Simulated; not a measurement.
Structure relaxation of CuB

These are results of an electronic-structure code, DFT PBE, scalar-relativistic, plane waves, PAW, not measurements. Cutoff 420 eV, Γ-centred k mesh, Gaussian smearing, no spin polarisation in the final step.

The start puts CuB on the litharge structure type (P4/nmm, No. 129), with Cu in place of Pb, B in place of O, at a guessed volume.

```xyz
4
Lattice="3.1665 0.0000 0.0000 0.0000 3.1665 0.0000 0.0000 0.0000 4.0012" Properties=species:S:1:pos:R:3 pbc="T T T"
Cu    0.0000    1.5833    0.9407
Cu    1.5833    0.0000    3.0605
B     0.0000    0.0000    0.0000
B     1.5833    1.5833    0.0000
```

Steps on the 6×6×4 mesh (4 atoms). 11 of 16 steps are shown, and the free energy counts from the last. Trial steps that were taken back and renewals of the plane-wave basis can be among the rows.

```csv
step,ΔF (meV/atom),V (Å³/atom),P (GPa),largest force component (eV/Å)
1,935.3,10.03,45.14,6.652
2,618.4,9.70,29.66,4.811
4,180.5,9.29,0.44,0.867
5,148.8,9.77,-6.99,0.445
6,116.1,9.83,-6.77,0.192
8,39.4,9.43,-1.17,0.068
9,31.5,9.29,-0.23,0.035
11,11.3,9.26,2.88,0.011
12,2.4,9.34,0.93,0.021
13,0.5,9.35,0.64,0.033
16,0.0,9.38,-0.07,0.002
```

A final relaxation ran on a 18×18×10 mesh. The relaxed crystal, P4/nmm (No. 129):

```
Cu B
1.0
     2.71680    0.00000    0.00000
     0.00000    2.71680    0.00000
     0.00000    0.00000    5.07892
Cu B
2 2
Direct
  0.00000 0.50000 0.32925
  0.50000 0.00000 0.67075
  0.00000 0.00000 0.00000
  0.50000 0.50000 0.00000
```

```
Volume per atom          : 9.37 Å³
Density                  : 6.59 g/cm³
Energy over the elements : 0.50 eV/atom
Gap on the 18×18×10 mesh : 0 eV (a metal)
```

The zero of energy is the elements' standard structures at the same level; no fitted shifts are applied.

The final run used a 18×18×10 mesh on its 4-atom cell and 0.10 eV smearing. The k mesh leaves about 4 meV/atom of noise in metals.

Symmetry constrained the relaxation, so the result can be a saddle point.

Timing: 5 timed runs behind this took 0.82 s to 1.9 min of wall time each (median 5.4 s), on 1 to 8 threads of Intel Xeon Platinum 8488C (Sapphire Rapids), where recorded. Of these: PBE single point, 2 s on one thread; PBE cell relaxation (2 runs), 51 s to 1.9 min each on one thread. Launch command of the longest: `dft run input.yaml --threads 1 --pin off --max-ram 2560MiB --backend cpu --events-out ev --progress --plain --runs-dir out`. This isn't a like-for-like benchmark. Some hosts were shared, and the program was a development build.
